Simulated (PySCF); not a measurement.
Molecule: `C#CCN`, C₃H₅N.

Bonds (- single, = double, # triple, : aromatic): C1#C2, C2-C3, C3-N4. C1 carries H5; C3 carries H6, H7; N4 carries H8, H9.

Frames of a GFN2-xTB Langevin trajectory at 300 K; GIAO PBE0/pcSseg-1 shieldings in PySCF 2.14.0 with density-fitted response routines, gas phase, non-relativistic; equivalent atoms averaged within each frame.

Scale: 13C (σref 186.93) and 1H (σref 31.72) vs TMS; 15N (σref 267.73) against NH3 (reference shieldings calculated alike). The references are static minima.

**Question.** How do the shifts (ppm) fluctuate along the trajectory?

**Answer.** 
```csv
time (fs),C2,C1,C3,N4,H6/H7,H5,H8/H9
optimised geometry,90.9,77.6,35.6,45.8,3.53,1.74,0.84
250,91.8,76.6,31.2,36.7,3.46,1.89,0.28
425,90.6,76.7,36.3,45.2,3.29,-0.15,1.41
625,94.4,82.8,33.7,38.4,3.65,1.31,0.33
800,92.5,81.6,36.5,55.3,3.40,2.56,1.24
1000,97.1,74.7,39.5,33.0,4.54,0.51,0.52
mean of frames,93.3,78.5,35.4,41.7,3.67,1.23,0.76
standard deviation,2.5,3.5,3.2,8.8,0.50,1.08,0.53
```

5 frames give an uncertainty of the mean of about the standard deviation over 2.2 at best, since frames this close in time may not be independent; classical motion lacks zero-point vibration, and the reference would need the same averaging.

Timing: 6 timed runs behind this (PBE0/pcSseg-1 NMR shielding; inputs of 9 atoms) needed 9.6 to 14 s of wall time each (median 11 s), on one thread of Intel Xeon at 2.5 GHz (where recorded). Some hosts were shared with other jobs, which can slow a run.
